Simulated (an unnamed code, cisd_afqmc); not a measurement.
System: CHN, charge 0, singlet. CHN (methanidylidyneazanium, SMILES [C-]#[NH+]).
B3LYP-D3(BJ)/def2-TZVP minimum from the unnamed code:
```
N
C 1 1.1640
H 1 0.9974 2 180.00
```
Charge 0, spin multiplicity 1.

Atomisation energy term by term, kcal/mol (programs: unnamed code, cisd_afqmc). Open shells are spin-unrestricted; no spin-orbit coupling. Correlated methods leave the cores frozen. Rows without X2C or -DK are non-relativistic. The Monte Carlo rows (phaseless AFQMC, CISD trial, step 0.005/hartree) carry one-sigma bars that omit the constraint's bias. Outlying blocks are dropped, and bars are widened where a walk drifts. Over all cases where full CI ran beside it in this data, AFQMC minus full CI had a median of +0.1 mEh and passed +0.4 mEh in a tenth of the cases. CBS(X,Y): correlation extrapolated as X^-3, Hartree-Fock from the larger set (Q,5: extrapolated as (X+1)exp(-9√X)). A bracket is a step between two methods taken in the basis named. 'core' is core correlation in cc-pwCVTZ, 'X2C' scalar relativity in cc-pVTZ-DK, both at CCSD(T). For partners of very few electrons the exact lower level stands in for a higher one.

| term | basis | kcal/mol |
|---|---|---|
| Hartree-Fock | CBS(cc-pVQZ,cc-pV5Z) | 189.83 |
| CCSD correlation | CBS(cc-pVQZ,cc-pV5Z) | 97.87 |
| (T) | CBS(cc-pVQZ,cc-pV5Z) | 8.76 |
| CCSDT(Q) - CCSD(T) | cc-pVQZ | 0.21 |
| CCSDTQ - CCSDT(Q) | cc-pVDZ | -0.08 |
| core correlation | cc-pwCVTZ | 1.47 |
| scalar relativity | X2C, cc-pVTZ-DK | -0.26 |
| minus zero-point energy | B3LYP-D3(BJ)/def2-TZVP, harmonic | -9.76 |
| sum: D0 |  | 288.0 |

The step beyond CCSD(T) by other levels: CCSDTQ in cc-pVDZ 0.52; AFQMC/CISD in cc-pVDZ 0.46 ± 0.25; CCSDT(Q) in cc-pVDZ 0.59; AFQMC/CISD in cc-pVTZ 0.05 ± 0.25; CCSDT(Q) in cc-pVTZ 0.26 kcal/mol.
